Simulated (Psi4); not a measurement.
**M06-L/3-21G (sweep point 2) run of C3H3N (Z-propargylimine)**

What is the vertical electron affinity of C3H3N (Z-propargylimine) at M06-L/3-21G (sweep point 2)? 

Program for the calculation: Psi4 1.11.

4 further runs of the same task are left out: 2 that didn't finish, 2 set aside as unsound or not needed.

### Step 1. The structure to begin with

C3H3N has 7 atoms, charge 0, and is taken as a singlet. SMILES: `[H]/N=C\C#C`. The shape is that of a PBE0-D4/def2-TZVP optimisation.

Bond lengths: N2–C3 1.269 Å, C3–C4 1.430 Å, C4–C5 1.202 Å, H1–N2 1.021 Å, C3–H6 1.092 Å, C5–H7 1.065 Å. Angles: N2–C3–C4 126.0°, C3–C4–C5 179.5°, N2–C3–H6 118.1°, C4–C3–H6 115.9°, H1–N2–C3 110.5°, C4–C5–H7 179.6°.

### Step 2. A single-point energy at M06-L/3-21G (sweep point 2)

Contents of job.in:

```
memory 1600 mb

molecule {
  0 1
  H      0.042980    -1.921630     0.276790
  N      0.571870    -1.414880     0.988450
  C      0.520410    -0.165300     0.774280
  C     -0.170650     0.476280    -0.301020
  C     -0.748370     1.024920    -1.201350
  H      1.046470     0.497080     1.464630
  H     -1.262700     1.503530    -2.001770
  symmetry c1
}

set basis 3-21G
set puream true
set scf_type pk
set dft_radial_points 99
set dft_spherical_points 590

energy('m06-l')
print_variables()
```

Command:

```bash
psi4 job.in job.out -n 1
```

job.out:

```text
[...]
  Running in c1 symmetry.
[...]
  Nuclear repulsion =   90.646063276904499
[...]
  Multiplicity = 1
[...]
  Nalpha       = 14
  Nbeta        = 14
[...]
    Number of basis functions: 42
[...]
   @RKS iter   1:  -169.67380309025452   -3.51516e-01   1.29244e-02 ADIIS/DIIS
[...]
   @RKS iter   9:  -169.82061827742581   -1.01626e-08   6.68431e-07 DIIS
[...]
    Orbital Energies [Eh]
    ---------------------
    Doubly Occupied:
       1A    -14.096429     2A    -10.059589     3A    -10.013365
       4A    -10.011737     5A     -0.904218     6A     -0.745541
       7A     -0.630352     8A     -0.531042     9A     -0.483568
      10A     -0.417956    11A     -0.352038    12A     -0.280856
      13A     -0.264644    14A     -0.227512
[...]
  @RKS Final Energy:  -169.82061827742581
   => Energetics <=
    Nuclear Repulsion Energy =             90.6460632769044992
    One-Electron Energy =                -406.9729384287443850
    Two-Electron Energy =                 170.6296572133047675
    DFT Exchange-Correlation Energy =     -24.1234003388906828
    Empirical Dispersion Energy =           0.0000000000000000
    VV10 Nonlocal Energy =                  0.0000000000000000
    Total Energy =                       -169.8206182774258082
[...]
 Multipole Moments:
 ------------------------------------------------------------------------------------
     Multipole            Electronic (a.u.)      Nuclear  (a.u.)        Total (a.u.)
 ------------------------------------------------------------------------------------
 L = 1.  Multiply by 2.5417464519 to convert [e a0] to [Debye]
 Dipole X            :         -0.0994868           -0.3256763           -0.4251631
 Dipole Y            :          0.1331774            0.2743082            0.4074856
 Dipole Z            :         -0.1594788           -0.5034779           -0.6629566
 Magnitude           :                                                    0.8867467
[...]
```

It took 14 s on 1 thread of Intel Xeon at 2.70GHz, shared host; peak memory 1.2 GiB.

### Step 3. The doublet anion, same level

Contents of c3h3n.dat:

```
memory 1600 MB

molecule system {
  -1 2
  H      0.042980    -1.921630     0.276790
  N      0.571870    -1.414880     0.988450
  C      0.520410    -0.165300     0.774280
  C     -0.170650     0.476280    -0.301020
  C     -0.748370     1.024920    -1.201350
  H      1.046470     0.497080     1.464630
  H     -1.262700     1.503530    -2.001770
  symmetry c1
}

set basis 3-21G
set reference uks
set puream true
set scf_type pk
set dft_radial_points 99
set dft_spherical_points 590
set maxiter 100

e = energy('m06-l')
```

Command:

```bash
psi4 c3h3n.dat c3h3n.out -n 1
```

c3h3n.out:

```text
[...]
  Running in c1 symmetry.
[...]
  Nuclear repulsion =   90.646063276904499
[...]
  Multiplicity = 2
[...]
  Nalpha       = 15
  Nbeta        = 14
[...]
    Number of basis functions: 42
[...]
   @UKS iter   1:  -169.47380262077849   -1.51515e-01   1.82123e-02 DIIS/ADIIS
[...]
   @UKS iter  11:  -169.77001804542257   -1.82884e-08   8.43753e-07 DIIS
[...]
   @S^2 Observed:                7.531114558E-01
[...]
    Orbital Energies [Eh]
    ---------------------
    Alpha Occupied:
       1A    -13.790418     2A     -9.761781     3A     -9.745439
       4A     -9.732537     5A     -0.624806     6A     -0.485080
       7A     -0.365423     8A     -0.278280     9A     -0.222079
      10A     -0.155313    11A     -0.093273    12A     -0.028722
      13A     -0.011513    14A      0.033025    15A      0.175893
    Alpha Virtual:
      16A      0.258666    17A      0.324037    18A      0.343260
      19A      0.351954    20A      0.399555    21A      0.555629
      22A      0.655887    23A      0.751338    24A      0.939423
      25A      0.950121    26A      0.966383    27A      1.023513
[...]
  @UKS Final Energy:  -169.77001804542257
   => Energetics <=
    Nuclear Repulsion Energy =             90.6460632769044992
    One-Electron Energy =                -414.4939842226599467
    Two-Electron Energy =                 178.5715620455972612
    DFT Exchange-Correlation Energy =     -24.4936591452643988
    Empirical Dispersion Energy =           0.0000000000000000
    VV10 Nonlocal Energy =                  0.0000000000000000
    Total Energy =                       -169.7700180454225745
[...]
 Multipole Moments:
 ------------------------------------------------------------------------------------
     Multipole            Electronic (a.u.)      Nuclear  (a.u.)        Total (a.u.)
 ------------------------------------------------------------------------------------
 L = 1.  Multiply by 2.5417464519 to convert [e a0] to [Debye]
 Dipole X            :          0.0036410           -0.3256763           -0.3220353
 Dipole Y            :         -0.0025162            0.2743082            0.2717920
 Dipole Z            :          0.0054592           -0.5034779           -0.4980187
 Magnitude           :                                                    0.6523805
[...]
```

It took 24 s on 1 thread of Intel Xeon at 2.70GHz, shared host; peak memory 1.2 GiB.

### Step 4. Summary of results

Level: M06-L/3-21G (sweep point 2).

| quantity | value |
| --- | --- |
| singlet C3H3N: total energy | -169.82062 Eh |
| singlet C3H3N: dipole moment | 2.25 D |
| singlet C3H3N: HOMO energy | -6.19 eV |
| singlet C3H3N: LUMO energy | -1.97 eV |
| singlet C3H3N: HOMO–LUMO gap | 4.22 eV |
| doublet anion: total energy | -169.77002 Eh |
| doublet anion: HOMO energy (highest over α and β) | 4.79 eV |
| doublet anion: LUMO energy (lowest over α and β) | 5.95 eV |
| doublet anion: ⟨S²⟩ | 0.753 |
| vertical electron affinity (to the doublet anion) | -1.377 eV |

**Reading.** The anion lies 1.38 eV (133 kJ/mol) above the neutral: the electron isn't bound at this level, and such a value depends on the basis. Without diffuse functions anions come out too high. The HOMO (doublet anion) lies at positive energy, 4.79 eV, as semi-local functionals often give for anions; only total energies tell whether the electron is bound.
